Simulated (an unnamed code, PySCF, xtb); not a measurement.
Dimer: H2O (SMILES O) (first 3 atoms) with C2H2 (SMILES C#C); geometry from B3LYP-D3(BJ)/def2-TZVP, rigid monomers moved along the line of their centres of mass till O1···H6 is 1.94 Å.
(charge 0, multiplicity 1):
```xyz
7

O      0.08452    -0.31129    -0.10994
H      0.94370    -0.13828    -0.50904
H     -0.54013     0.24481    -0.58741
C     -0.04097    -0.13497     2.88718
C     -0.07423     0.01058     4.07621
H     -0.00968    -0.25823     1.82516
H     -0.10482     0.13544     5.13081
```

Interaction energies are E(AB) − E(A) − E(B) at the monomers' geometry in the complex; basis-set methods are counterpoise corrected. Rows marked so take none.

Frozen-core correlation. Rows in 6-31G*, STO-3G carry no dispersion term and start afresh at each structure (6-31G* with six Cartesian d functions). MP2/6-31G* freezes PySCF's default core.

Codes used: the unnamed code with Gaussian orbitals; PySCF for 6-31G* rows, STO-3G rows, the dispersion terms; xtb for the GFN methods. Each number belongs to the level named beside it.

```
level                        interaction energy (kcal/mol)
---------------------------  -----------------------------
GFN-FF                                               -0.88
HF/STO-3G (no counterpoise)                          -3.80
HF/aug-cc-pVDZ                                       -0.68
HF/aug-cc-pVTZ                                       -0.69
PBE/def2-TZVPPD                                      -1.89
B3LYP-D4/def2-TZVPPD                                 -2.13
PBE0-D3(BJ)/def2-TZVPPD                              -2.50
MP2/6-31G*                                           -1.94
CCSD/aug-cc-pVDZ                                       ___
```

Task: Some entries are withheld; supply them.

Result: 
- CCSD/aug-cc-pVDZ, interaction energy (kcal/mol): -1.08
